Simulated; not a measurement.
in.yaml

```yaml
crystal:
  periodic: [false, false, false]
  atoms:
    - {symbol: Al, position_ang: [0.000000, 0.000000, 0.000000]}
    - {symbol: C, position_ang: [0.000000, 0.000000, 2.688000]}
basis:
  gaussian: {orbitals: cc-pVDZ, point_charges: [{charge: -1.00, position_ang: [3.243, -0.262, -0.781]}]}
magnetization: {spin_polarized: false, initial_magnetization: 1}
correlation: {method: mrci, electrons: outside_noble_gas}
scf: {lower_state_search: off}
```

```sh
$ dft run in.yaml --threads 1 --pin off --events-out ev --progress --plain --max-ram 2393MiB
```

**Question.** How does this run end?

**Answer.** Refused. The input was made wrong on purpose (a method name that the input doesn't accept), so the run isn't a sound calculation of what was asked.
```
Error: YAML parse error: error: line 9 column 23: unknown variant `mrci`, expected one of mp2, rpa, ccsd, ccsd_t, bccd, bccd_t, ccsdt, ccsdt_q, ccsdt_q_b, ccsdtq, fci, sc_nevpt2, fic_nevpt4_sd, fic_mrcisd_q, fic_mrcisd_q_relaxed
  --> <input>:9:23
   |
 7 |   gaussian: {orbitals: cc-pVDZ, point_charges: [{charge: -1.00, position_ang: [3.243, -…
 8 | magnetization: {spin_polarized: false, initial_magnetization: 1}
 9 | correlation: {method: mrci, electrons: outside_noble_gas}
   |                       ^ unknown variant `mrci`, expected one of mp2, rpa, ccsd, ccsd_t, bccd, bccd_t, ccsdt, ccsdt_q, ccsdt_q_b, ccsdtq, fci, sc_nevpt2, fic_nevpt4_sd, fic_mrcisd_q, fic_mrcisd_q_relaxed
10 | scf: {lower_state_search: off}
   |
```

Timing: the CCSD(T)/cc-pVDZ run behind this (2 atoms in its input) lasted 0.03 s of wall time on one thread of Arm Neoverse V1. The host was shared, and the program was a development build.
